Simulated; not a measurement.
Atom: Be (charge 0, singlet).

Basis-set convergence of Hartree-Fock and CCSD(T) correlation energies (hartree) with the program. Cores are frozen in the correlated levels unless marked. No spin-orbit coupling. Non-relativistic.

The Hartree-Fock reference is unstable (checked in the largest basis), which strains HF and MP2. 

| basis | functions | E(HF) | E(corr, CCSD(T)) |
|---|---|---|---|
| def2-SVPD | 12 | -14.55373 | -0.04439 |
| def2-TZVPPD | 22 | -14.57258 | -0.04520 |
| def2-QZVPPD | 36 | -14.57300 | -0.04556 |

Extrapolating the two largest sets (X = 3 and 4) as X^-3: E(corr) = (64·(-0.04556) - 27·(-0.04520))/37 = -0.0458 Eh, an estimate of the basis-set limit. The largest set recovers 99.4 % of it, the smallest 96.9 %.
